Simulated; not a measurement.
**triplet SiH3OF at 6 levels**

Aim: a comparison of 6 runs (U-r2SCAN/STO-3G, U-r2SCAN0/STO-3G, U-wB97X/STO-3G, UB2PLYP/STO-3G, UB3LYP/STO-3G, UPBE0/STO-3G) of triplet SiH3OF. 

The calculation is run with an electronic-structure code.

71 further runs of the same task are left out: 10 that didn't finish, 61 set aside as unsound or not needed.

### 1 The system as given

SiH3OF: 6 atoms, total charge 0, spin state triplet. SMILES of the parent species: `O[SiH2]F`. The coordinates come from a PBE0-D4/def2-TZVP relaxation. This is one conformer, not always the lowest. That shape belongs to the parent species and isn't relaxed for this state.

Bond lengths: O1–Si2 1.630 Å, Si2–F3 1.596 Å, O1–H4 0.958 Å, Si2–H5 1.474 Å, Si2–H6 1.482 Å. Angles: O1–Si2–F3 111.0°, O1–Si2–H5 106.4°, O1–Si2–H6 111.7°, F3–Si2–H5 108.2°, F3–Si2–H6 106.0°, Si2–O1–H4 119.1°, H5–Si2–H6 113.7°.

### 2 A single-point energy at U-r2SCAN/STO-3G (run 1)

Input file job.yaml:

```yaml
crystal:
  periodic: [false, false, false]
  atoms:
    - {symbol: O, position_ang: [-0.853500, -0.209200, -0.924100]}
    - {symbol: Si, position_ang: [0.378300, -0.009300, 0.123900]}
    - {symbol: F, position_ang: [0.180800, -0.922800, 1.417800]}
    - {symbol: H, position_ang: [-1.714200, 0.150200, -0.705600]}
    - {symbol: H, position_ang: [1.595600, -0.458500, -0.575800]}
    - {symbol: H, position_ang: [0.455100, 1.385600, 0.617600]}
basis:
  gaussian: {orbitals: STO-3G}
hamiltonian: {xc: r2scan}
magnetization: {spin_polarized: true, initial_magnetization: 2}
accuracy: high
```

On the command line:

```bash
$ dft run job.yaml --threads 1 --pin off --max-ram 2610MiB --events-out events.jsonl --progress --plain --runs-dir runs
```

Log:

```text
Warning: RAYON_NUM_THREADS=1 ignored (pool sized by the plan → 1); use --threads N
Functional definition: r2SCAN
  name "r2SCAN"
  parameter k0 = 0.174
  parameter k1 = 0.065
  parameter a1 = 4.9479
  exchange = r2scan_x(k0 = k0, k1 = k1, a1 = a1)
  correlation = r2scan_c
413 factors; integrals over basis functions are off by at most 3.1e-8 eV
mean field evaluation 1: about -12514.5736 eV, gradient 2.2e1 eV
mean field evaluation 2: about -12482.7137 eV, gradient 7.5e1 eV
mean field evaluation 4: about -12513.9188 eV, gradient 2.2e1 eV
mean field evaluation 8: about -12519.6316 eV, gradient 1.8e-1 eV
mean field evaluation 16: about -12519.5969 eV, gradient 3.4e-5 eV
mean field evaluation 32: about -12518.4439 eV, gradient 1.1e1 eV
mean field -12519.59689454 eV, -460.0866997866 hartree, gradient 1.5e-8 eV, S^2 2.002120; 7 other end points of the search recorded, 0 dependent functions left out
reference -12519.59689535 eV, -460.0866998166 hartree; 18, 16 occupied and 4, 6 virtual orbitals, 413 factors
Total energy: -12519.59689535 eV, -460.0866998166 hartree
```

It took 9.3 s on 1 thread of Arm Neoverse V1, shared host; peak memory 0.25 GiB.

### 3 A single-point energy at U-r2SCAN0/STO-3G (run 2)

Input file run.yaml:

```yaml
crystal:
  periodic: [false, false, false]
  atoms:
    - symbol: O
      position_ang: [-0.853500, -0.209200, -0.924100]
    - symbol: Si
      position_ang: [0.378300, -0.009300, 0.123900]
    - symbol: F
      position_ang: [0.180800, -0.922800, 1.417800]
    - symbol: H
      position_ang: [-1.714200, 0.150200, -0.705600]
    - symbol: H
      position_ang: [1.595600, -0.458500, -0.575800]
    - symbol: H
      position_ang: [0.455100, 1.385600, 0.617600]
basis:
  gaussian:
    orbitals: STO-3G
magnetization:
  spin_polarized: true
  initial_magnetization: 2
accuracy: high
hamiltonian:
  xc: {name: r2SCAN0}
```

On the command line:

```bash
$ dft run run.yaml --threads 1 --pin off --max-ram 2610MiB --events-out events.jsonl --progress --plain --runs-dir runs
```

Log:

```text
Warning: RAYON_NUM_THREADS=1 ignored (pool sized by the plan → 1); use --threads N
Functional definition: r2SCAN0
  name "r2SCAN0"
  parameter a = 0.25
  parameter k0 = 0.174
  parameter k1 = 0.065
  parameter a1 = 4.9479
  exchange = (1 - a)*r2scan_x(k0 = k0, k1 = k1, a1 = a1) + a*exact_x
  correlation = r2scan_c
413 factors; integrals over basis functions are off by at most 3.1e-8 eV
mean field evaluation 1: about -12517.3690 eV, gradient 1.2e1 eV
mean field evaluation 2: about -12517.3243 eV, gradient 1.5e1 eV
mean field evaluation 4: about -12518.9035 eV, gradient 4.1e0 eV
mean field evaluation 8: about -12519.4387 eV, gradient 3.0e-1 eV
mean field evaluation 16: about -12519.4619 eV, gradient 1.3e-2 eV
mean field evaluation 32: about -12519.3712 eV, gradient 9.7e-1 eV
mean field -12519.46187753 eV, -460.0817380033 hartree, gradient 9.4e-8 eV, S^2 2.002015; 2 other end points of the search recorded, 0 dependent functions left out
reference -12519.46187816 eV, -460.0817380264 hartree; 18, 16 occupied and 4, 6 virtual orbitals, 413 factors
Total energy: -12519.46187816 eV, -460.0817380264 hartree
```

Run time: 7.8 s. Hardware: 1 thread of Arm Neoverse V1, shared host; peak memory 0.25 GiB.

Runs 3 to 5 aren't shown in full; the table further down has their settings and results.

### 4 The energy at UPBE0/STO-3G (run 6)

Input file run.yaml:

```yaml
crystal:
  periodic: [false, false, false]
  atoms:
    - {symbol: O, position_ang: [-0.853500, -0.209200, -0.924100]}
    - {symbol: Si, position_ang: [0.378300, -0.009300, 0.123900]}
    - {symbol: F, position_ang: [0.180800, -0.922800, 1.417800]}
    - {symbol: H, position_ang: [-1.714200, 0.150200, -0.705600]}
    - {symbol: H, position_ang: [1.595600, -0.458500, -0.575800]}
    - {symbol: H, position_ang: [0.455100, 1.385600, 0.617600]}
basis:
  gaussian: {orbitals: STO-3G}
magnetization: {spin_polarized: true, initial_magnetization: 2}
hamiltonian: {xc: pbe0}
accuracy: high
```

On the command line:

```bash
$ dft run run.yaml --threads 1 --pin off --max-ram 2610MiB --events-out events.jsonl --progress --plain --runs-dir runs
```

Log:

```text
Warning: RAYON_NUM_THREADS=1 ignored (pool sized by the plan → 1); use --threads N
Functional definition: PBE0
  name "PBE0"
  parameter a = 0.25
  parameter kappa = 0.804
  parameter beta = 0.06672455060314922
  exchange = (1 - a)*pbe_x(kappa = kappa, mu = beta*pi^2/3) + a*exact_x
  correlation = pbe_c(beta = beta)
413 factors; integrals over basis functions are off by at most 3.1e-8 eV
mean field evaluation 1: about -12512.0571 eV, gradient 1.3e1 eV
mean field evaluation 2: about -12508.5225 eV, gradient 2.7e1 eV
mean field evaluation 4: about -12513.5295 eV, gradient 5.4e0 eV
mean field evaluation 8: about -12514.1035 eV, gradient 1.6e0 eV
mean field evaluation 16: about -12514.1935 eV, gradient 2.4e-2 eV
mean field evaluation 32: about -12514.1936 eV, gradient 7.4e-8 eV
mean field -12514.19360376 eV, -459.8881325131 hartree, gradient 7.4e-8 eV, S^2 2.001855; 4 other end points of the search recorded, 0 dependent functions left out
reference -12514.19360504 eV, -459.8881325602 hartree; 18, 16 occupied and 4, 6 virtual orbitals, 413 factors
Total energy: -12514.19360504 eV, -459.8881325602 hartree
```

It took 3.6 s on 1 thread of Arm Neoverse V1, shared host; peak memory 0.14 GiB.

### 5 The series

| run | level | frozen core orbitals | energy (Eh) | ⟨S²⟩ | wall time |
| --- | --- | --- | --- | --- | --- |
| 1 | U-r2SCAN/STO-3G | – | -460.086700 | 2.002 | 9.3 s |
| 2 | U-r2SCAN0/STO-3G | – | -460.081738 | 2.002 | 7.8 s |
| 3 | U-wB97X/STO-3G | – | -460.118612 | 2.002 | 14 s |
| 4 | UB2PLYP/STO-3G | 7 | -459.794546 | 2.002 | 3.9 s |
| 5 | UB3LYP/STO-3G | – | -460.151762 | 2.002 | 3.6 s |
| 6 | UPBE0/STO-3G | – | -459.888133 | 2.002 | 3.6 s |

### 6 Summary of results

| quantity | value |
| --- | --- |
| run 6: total energy | -459.88813 Eh |
| run 6: ⟨S²⟩ | 2.002 |

What this shows: Totals of different functionals can't be ranked against each other. In runs 1, 2, 3, 4, 5, 6 the basis is minimal, so the values are rough. All runs together took 43 s, the longest 14 s.
